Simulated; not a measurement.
# Rock-salt TiN

Calculation: PBE (PAW).

Numerical settings: plane-wave cutoff 500 eV, 10×14×1 k mesh (along the axes of the cell as run), Fermi–Dirac smearing 0.05 eV, scalar-relativistic PAW data made under PBE.

Cell: relaxed at this level.

- surface energy of the (110) face = 2.66 J/m²
- work function of the (110) face = 3.16 eV

The slab of 16 atoms is relaxed and unreconstructed.

The computed numbers hold no vibrational or temperature effects.
